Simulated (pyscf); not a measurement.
Single points on ωB97X-D3(BJ)/def2-SVP structures (PySCF, gas phase).

Q: Estimate by transition-state theory (the high-pressure limit) the rate constant of O=SiH–F + H₂ -> HO–SiH₂–F (singlet surface; H–H broken, H–O, H–Si formed) at 1200 K, with ωB97M-D3(BJ)/def2-TZVP energies (ideal gas, 1 atm, RRHO with modes under 100 cm⁻¹ raised to 100, one conformer, R ln 2 for chiral ones without a mode under 150 cm⁻¹; no tunnelling).

A: The electronic barrier is 16.4 kcal/mol and the thermal terms add +37.2, so ΔG‡ = 53.6 kcal/mol. With k_BT/h = 2.50e+13 s⁻¹ and RT = 2.385 kcal/mol, and a volume of 1.64e-19 cm³ per molecule at 1 atm, k = 7.1e-16 cm³ molecule⁻¹ s⁻¹. The product is born with the 66 kcal/mol of the reverse barrier and needs collisions to keep. Wigner's tunnelling factor for 1378i cm⁻¹ would be 1.11. A shift of 1 kcal/mol in the barrier changes k by a factor 1.5. At the saddle there is also a short H–Si contact that neither side keeps. O=SiH–F lies 15.8 kcal/mol over its isomer HO–Si:–F [singlet] (electronic energy, ωB97M-D3(BJ)/def2-TZVP). This is the saddle that the search found; another between the same sides may lie lower.
